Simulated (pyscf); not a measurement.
Optimised with ωB97X-D3(BJ)/def2-SVP in PySCF.

Q: For HO–Sb(OH)–OH + H₂S → HO–Sb(OH)–SH + H₂O, a four-centre exchange (singlet surface; O–Sb, H–S broken, S–Sb, H–O formed), PBE/def2-TZVP gives ΔE‡ = 0.14 eV and ΔE = -0.15 eV (zero: the separated reactants). In which direction and how far do r²SCAN/def2-TZVP, M06-2X/def2-TZVP, ωB97M-D3(BJ)/def2-TZVP move these?

A: r²SCAN: ΔE‡ = 0.18 eV, ΔE = -0.11 eV; M06-2X: ΔE‡ = 0.33 eV, ΔE = -0.05 eV; ωB97M-D3(BJ): ΔE‡ = 0.39 eV, ΔE = -0.09 eV. PBE's barrier lies under all of them, by 0.04 to 0.25 eV. Its reaction energy lies under all of them, by 0.04 to 0.10 eV. On the reactant side the descent ends in a complex, 0.29 eV under the separated species and 0.56 eV under the saddle at ωB97X-D3(BJ)/def2-TZVP. On the product side the descent ends in a bound adduct, 0.45 eV under the separated species and 0.96 eV under the saddle at ωB97X-D3(BJ)/def2-TZVP. At ωB97X-D3(BJ) the barrier from the zero used here is 0.27 eV. This is the saddle that the search found; another between the same sides may lie lower. Elements past Kr carry the def2 core potentials, without spin-orbit coupling.
